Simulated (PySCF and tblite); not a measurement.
Computed ¹H and ¹³C shifts (ppm) of 4 molecules with 7 carbons each, averaged over conformers at 298.15 K: GIAO B97-2/pcSseg-1 (IEF-PCM, chloroform) on GFN2-xTB geometries, unscaled, against TMS (¹H), TMS (¹³C) at the same level; H on other atoms than carbon is left out (PySCF, tblite).

P. ¹H: 10.11 (1H), 7.26 (1H), 7.15 (1H), 6.94 (1H), 6.89 (1H), 6.65 (1H) ¹³C: 190.7 (1C), 155.6 (1C), 148.5 (1C), 144.2 (1C), 144.1 (1C), 135.4 (1C), 129.6 (1C)
Q. ¹H: 6.55 (1H), 6.51 (1H), 6.17 (1H), 5.77 (1H), 5.31 (1H), 3.99 (3H) ¹³C: 162.7 (1C), 151.0 (1C), 138.3 (1C), 128.0 (1C), 116.1 (1C), 102.3 (1C), 58.6 (1C)
R. ¹H: 10.13 (1H), 8.31 (2H), 8.05 (1H), 7.97 (2H) ¹³C: 195.9 (1C), 139.6 (1C), 137.8 (1C), 135.1 (2C), 132.5 (2C)
S. ¹H: 7.24 (1H), 6.94 (1H), 6.91 (1H), 6.87 (1H), 6.65 (1H) ¹³C: 154.1 (1C), 145.0 (1C), 144.2 (1C), 137.8 (1C), 129.8 (1C), 122.6 (1C), 118.0 (1C)

The molecules:
1. C₇H₅N, SMILES C=C1C=CC(C#N)=C1
2. C7H6O, SMILES C=C1C=CC(C=O)=C1
3. benzaldehyde, C₇H₆O, SMILES O=Cc1ccccc1
4. C7H8O, SMILES C=C1C=CC=C1OC

(1) Which spectrum belongs to which molecule?

Unscaled shifts at such levels can be off by 15 ppm or more for ¹³C and 0.8 ppm for ¹H.

For scale, the study of C=C1C=CC(C#N)=C1 took 31 s on 1 thread of Arm Neoverse V1, on a host shared with other jobs (rough), launched as `OMP_NUM_THREADS=1 python ens_run.py task.json out`.

Answers

(1) P is 2; Q is 4; R is 3; S is 1.

Assigned:
1. [CH2:1]=[C:2]1[CH:3]=[CH:4][C:5]([C:6]#[N:7])=[CH:8]1: ¹³C: 154.1 (C2), 145.0 (C1), 144.2 (C8), 137.8 (C4), 129.8 (C3), 122.6 (C6), 118.0 (C5) ppm.
2. [CH2:1]=[C:2]1[CH:3]=[CH:4][C:5]([CH:6]=[O:7])=[CH:8]1: ¹³C: 190.7 (C6), 155.6 (C2), 148.5 (C5), 144.2 (C1), 144.1 (C8), 135.4 (C4), 129.6 (C3) ppm.
3. [O:1]=[CH:2][c:3]1[cH:4][cH:5][cH:6][cH:7][cH:8]1: ¹³C: 195.9 (C2), 139.6 (C6), 137.8 (C3), 135.1 (C4/C8), 132.5 (C5/C7) ppm.
4. [CH2:1]=[C:2]1[CH:3]=[CH:4][CH:5]=[C:6]1[O:7][CH3:8]: ¹³C: 162.7 (C6), 151.0 (C2), 138.3 (C4), 128.0 (C1), 116.1 (C3), 102.3 (C5), 58.6 (C8) ppm.
